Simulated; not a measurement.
Reactions of C3H5NO (`NC1=C(O)C1`).

Gas-phase electronic energies from the program, PBE0-D4/def2-TZVP geometries. CCSD(T)/CBS adds triple-zeta CCSD(T) − MP2 to the extrapolated MP2 energy (def2 sets, frozen cores). This one scheme is used for every species, atoms too. DFT in def2-TZVPP. No spin–orbit coupling; open shells (•) take unrestricted orbitals. Spin–orbit coupling would lower the free atoms: a little for C, O. One conformer a species, not always the lowest.

```csv
reaction,CCSD(T)/CBS(def2) (eV)
`NC1=C(O)C1` → `NC1CC1=O`,?
`NC1=C(O)C1` → `N=CC1CO1`,?
`NC1=C(O)C1` + H–F → `NC1=C(F)C1` + H₂O,0.25
`NC1=C(O)C1` + H₂ → `NC1=CC1` + H₂O,-1.14
`NC1=C(O)C1` + H₂ → `OC1=CC1` + NH₃,-0.81
`NC1=C(O)C1` → `CC1=C(O)N1`,0.63
`NC1=C(O)C1` → `COC=C=N`,?
`NC1=C(O)C1` → `CCOC#N`,-1.69
`NC1=C(O)C1` → `C=C(O)C=N`,-1.97
`NC1=C(O)C1` → 3 C• + 5 H• + N• + O•,41.29
```

Fill in the missing values. (An estimate is asked.)

The calculation gave: `NC1=C(O)C1` → `NC1CC1=O`: -0.73 eV; `NC1=C(O)C1` → `N=CC1CO1`: -0.94 eV; `NC1=C(O)C1` → `COC=C=N`: -0.40 eV.

Largest T1 diagnostic: 0.014, for `NC1CC1=O`.

Wall times of runs on species here (2 to 10 atoms): PBE0-D4/def2-TZVPP single point (14 runs), 0.05 to 4.2 s each; PBE0-D4/def2-TZVP vibrational analysis (14 runs), 0.15 s to 3.5 min each. They ran on 2 threads of various AMD EPYC and Arm Neoverse processors (where recorded). Some hosts were shared with other jobs. The program was a development build.
